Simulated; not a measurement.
Input file:

```yaml
crystal:
  periodic: [false, false, false]
  atoms:
    - {symbol: Zr, position_ang: [0.000000, 0.000000, 0.000000]}
    - {symbol: H, position_ang: [0.000000, 0.000000, 2.327800]}
basis:
  gaussian: {orbitals: def2-TZVPP}
total_charge: 1
magnetization: {spin_polarized: true, initial_magnetization: 4}
correlation: {method: ccsdt_q, electrons: outside_noble_gas}
```

```sh
$ dft run in.yaml --threads 1 --pin off --events-out ev --progress --plain --max-ram 2393MiB
```

Output:

```
826 factors; integrals over basis functions are off by at most 2.1e-7 eV
mean field evaluation 1: about -1271.2069 eV, gradient 8.6e0 eV
mean field evaluation 2: about -1271.2134 eV, gradient 8.6e0 eV
mean field evaluation 4: about -1271.8359 eV, gradient 9.9e-1 eV
mean field evaluation 8: about -1271.8545 eV, gradient 8.8e-3 eV
mean field evaluation 16: about -1272.1338 eV, gradient 1.2e-1 eV
mean field evaluation 32: about -1271.9452 eV, gradient 1.3e-1 eV
mean field evaluation 64: about -1271.8545 eV, gradient 2.4e-5 eV
mean field evaluation 96: about -1271.4450 eV, gradient 2.4e-6 eV
mean field evaluation 128: about -1267.6532 eV, gradient 1.7e1 eV
mean field evaluation 160: about -1272.0445 eV, gradient 5.6e-1 eV
...
cycle  21  -0.58782041 eV  change   -3.9e-7 eV  update   1.4e-5
cycle  22  -0.58781852 eV  change    1.9e-6 eV  update   1.2e-5
cycle  23  -0.58781817 eV  change    3.5e-7 eV  update   9.1e-6
cycle  24  -0.58781852 eV  change   -3.5e-7 eV  update   7.6e-6
cycle  25  -0.58781868 eV  change   -1.6e-7 eV  update   6.7e-6
cycle  26  -0.58781838 eV  change    3.0e-7 eV  update   5.7e-6
cycle  27  -0.58781807 eV  change    3.1e-7 eV  update   4.1e-6
cycle  28  -0.58781797 eV  change    1.1e-7 eV  update   2.5e-6
cycle  29  -0.58781800 eV  change   -3.6e-8 eV  update   1.0e-6
cycle  30  -0.58781804 eV  change   -3.3e-8 eV  update   5.0e-7
perturbative correction -0.00004881 eV, -0.0000017936 hartree
Total energy: -1272.72103740 eV, -46.7716354430 hartree
```

Ran on 1 thread of Arm Neoverse V2, shared host: 70 s wall, 0.47 GiB peak host memory.
